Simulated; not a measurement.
## Cohesive energy of chalcopyrite CuGaS2 at several levels of theory

No measured value is used here.

**Question.** Put these levels in order of the cohesive energy that they give for chalcopyrite CuGaS2, smallest first: PBE, rVV10, r²SCAN-D4.

**Answer.** PBE (3.65 eV/atom), rVV10 (3.78 eV/atom), r²SCAN-D4 (4.02 eV/atom)

Unless a cell is named, each level is at its own relaxed cell (PBE 19.18, rVV10 19.41, r²SCAN-D4 18.35 Å³/atom).

Each level is taken at its own relaxed cell. Cutoffs differ between the levels. The program's density-functional and Hartree–Fock values are scalar-relativistic unless marked +SOC, with PAW data made under PBE.
